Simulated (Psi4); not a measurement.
# C2F3 (trifluorovinyl radical) at U-wB97M-V/aug-cc-pVDZ

Aim: the vertical ionisation energy of C2F3 (trifluorovinyl radical) at U-wB97M-V/aug-cc-pVDZ, from 2 runs. 

Program for the calculation: Psi4 1.11.

1 further run of the same task is left out (set aside as unsound or not needed).

## (1) Starting point

C2F3 has 5 atoms, charge 0, and is taken as a doublet. SMILES: `F[C]=C(F)F`. The coordinates come from a PBE0-D4/def2-TZVP relaxation.

Bond lengths: F1–C2 1.297 Å, C2–C3 1.311 Å, C3–F4 1.317 Å, C3–F5 1.311 Å. Angles: F1–C2–C3 129.8°, C2–C3–F4 124.9°, C2–C3–F5 123.2°, F4–C3–F5 111.9°.

## (2) A single-point energy at U-wB97M-V/aug-cc-pVDZ

Input file input.in:

```
memory 2200 MB

molecule {
  0 2
  F
  C 1 1.296536
  C 2 1.311257 1 129.78232
  F 3 1.317126 2 124.94673 1 0.00555
  F 3 1.31069 2 123.17343 1 -179.9956
  symmetry c1
}

set basis aug-cc-pVDZ
set reference uks
set puream true
set e_convergence 1e-09
set d_convergence 1e-08
set scf_type pk
set dft_radial_points 99
set dft_spherical_points 590
set maxiter 100

e_tot, wfn = energy("wb97m-v", return_wfn=True)
print_variables()
```

Command:

```sh
psi4 -i input.in -o input.out -n 1
```

input.out, cut to the lines that bear on the results:

```text
[...]
  Running in c1 symmetry.
[...]
  Nuclear repulsion =  163.403984333846438
[...]
  Multiplicity = 2
[...]
  Nalpha       = 20
  Nbeta        = 19
[...]
    Number of basis functions: 115
[...]
   @UKS iter   1:  -375.49891007322623   -4.04163e-01   2.93751e-03 DIIS/ADIIS
[...]
   @UKS iter  16:  -375.55135531574433   -1.87583e-12   5.02927e-09 DIIS
[...]
   @S^2 Observed:                7.606468536E-01
[...]
    Orbital Energies [Eh]
    ---------------------
    Alpha Occupied:
       1A    -25.013348     2A    -24.993513     3A    -24.991310
       4A    -10.554123     5A    -10.494920     6A     -1.456304
       7A     -1.442757     8A     -1.396982     9A     -0.941590
      10A     -0.789323    11A     -0.737158    12A     -0.721581
      13A     -0.673268    14A     -0.641147    15A     -0.633094
      16A     -0.594013    17A     -0.583453    18A     -0.564535
      19A     -0.409295    20A     -0.379548
    Alpha Virtual:
      21A      0.036711    22A      0.047664    23A      0.062815
      24A      0.069795    25A      0.088475    26A      0.098810
[...]
  @UKS Final Energy:  -375.55135531574433
   => Energetics <=
    Nuclear Repulsion Energy =            163.4039843338464379
    One-Electron Energy =                -843.1104162620711122
    Two-Electron Energy =                 334.8159419926604983
    DFT Exchange-Correlation Energy =     -30.8215370124277683
    Empirical Dispersion Energy =           0.0000000000000000
    VV10 Nonlocal Energy =                  0.1606716322476343
    Total Energy =                       -375.5513553157443312
[...]
 Multipole Moments:
 ------------------------------------------------------------------------------------
     Multipole            Electronic (a.u.)      Nuclear  (a.u.)        Total (a.u.)
 ------------------------------------------------------------------------------------
 L = 1.  Multiply by 2.5417464519 to convert [e a0] to [Debye]
 Dipole X            :         -0.0000095           -0.0000057           -0.0000152
 Dipole Y            :         -0.3264513            0.4538456            0.1273943
 Dipole Z            :         -0.0640473           -0.0218181           -0.0858654
 Magnitude           :                                                    0.1536300
[...]
```

Run time: 3.9 min. Hardware: 1 thread of Intel Xeon Platinum 8259CL at 2.50GHz (Skylake/Cascade Lake), shared host; peak memory 0.97 GiB.

## (3) The singlet cation at the same level

Input file c2f3.py:

```python
import psi4

psi4.set_memory(2200000000)
psi4.set_num_threads(1)
psi4.core.set_output_file('c2f3.out', False)

m = psi4.geometry("""
1 1
F
C 1 1.296536
C 2 1.311257 1 129.78232
F 3 1.317126 2 124.94673 1 0.00555
F 3 1.31069 2 123.17343 1 -179.9956
symmetry c1
no_reorient
no_com
""")

options = {'basis': 'aug-cc-pVDZ', 'puream': True, 'e_convergence': 1e-09, 'd_convergence': 1e-08, 'scf_type': 'pk', 'dft_radial_points': 99, 'dft_spherical_points': 590}
psi4.set_options(options)

e, wfn = psi4.energy("WB97M-V", molecule=m, return_wfn=True)
print('E =', round(e, 9))
```

Command:

```sh
python c2f3.py
```

c2f3.out, cut to the lines that bear on the results:

```text
[...]
  Running in c1 symmetry.
[...]
  Nuclear repulsion =  163.403984333846466
[...]
  Multiplicity = 1
[...]
  Nalpha       = 19
  Nbeta        = 19
[...]
    Number of basis functions: 115
[...]
   @RKS iter   1:  -375.05537520198470    3.93722e-02   3.25874e-03 DIIS/ADIIS
[...]
   @RKS iter  22:  -375.12472128677354    5.84350e-11   8.86233e-09 DIIS
[...]
    Orbital Energies [Eh]
    ---------------------
    Doubly Occupied:
       1A    -25.359160     2A    -25.269811     3A    -25.247842
       4A    -10.882928     5A    -10.881495     6A     -1.764947
       7A     -1.716100     8A     -1.655132     9A     -1.254504
      10A     -1.075271    11A     -1.021092    12A     -0.985155
      13A     -0.963544    14A     -0.933502    15A     -0.915660
      16A     -0.849466    17A     -0.833075    18A     -0.814422
      19A     -0.681889
[...]
  @RKS Final Energy:  -375.12472128677354
   => Energetics <=
    Nuclear Repulsion Energy =            163.4039843338464664
    One-Electron Energy =                -831.6604296431999046
    Two-Electron Energy =                 323.5449929477284172
    DFT Exchange-Correlation Energy =     -30.5712269319739960
    Empirical Dispersion Energy =           0.0000000000000000
    VV10 Nonlocal Energy =                  0.1579580068254693
    Total Energy =                       -375.1247212867735357
[...]
 Multipole Moments:
 ------------------------------------------------------------------------------------
     Multipole            Electronic (a.u.)      Nuclear  (a.u.)        Total (a.u.)
 ------------------------------------------------------------------------------------
 L = 1.  Multiply by 2.5417464519 to convert [e a0] to [Debye]
 Dipole X            :          0.0018510           -0.0000057            0.0018453
 Dipole Y            :          0.6849404            0.4538456            1.1387860
 Dipole Z            :         -0.5264917           -0.0218181           -0.5483098
 Magnitude           :                                                    1.2639148
[...]
```

Standard output:

```text
E = -375.124721287
```

It took 4.7 min on 1 thread of Intel Xeon Platinum 8259CL at 2.50GHz (Skylake/Cascade Lake), shared host; peak memory 0.98 GiB.

## (4) Summary of results

Level: U-wB97M-V/aug-cc-pVDZ.

| quantity | value |
| --- | --- |
| doublet C2F3: total energy | -375.55136 Eh |
| doublet C2F3: dipole moment | 0.39 D |
| doublet C2F3: HOMO energy (highest over α and β) | -9.96 eV |
| doublet C2F3: LUMO energy (lowest over α and β) | -1.60 eV |
| doublet C2F3: ⟨S²⟩ | 0.761 |
| singlet cation: total energy | -375.12472 Eh |
| singlet cation: HOMO energy | -18.56 eV |
| singlet cation: LUMO energy | -11.92 eV |
| singlet cation: HOMO–LUMO gap | 6.64 eV |
| vertical ionisation energy (to the singlet cation) | 11.609 eV |

What this shows: Removing an electron at fixed nuclei costs 11.61 eV (1120 kJ/mol). Only the singlet of the ionised species was computed; a triplet could lie lower.
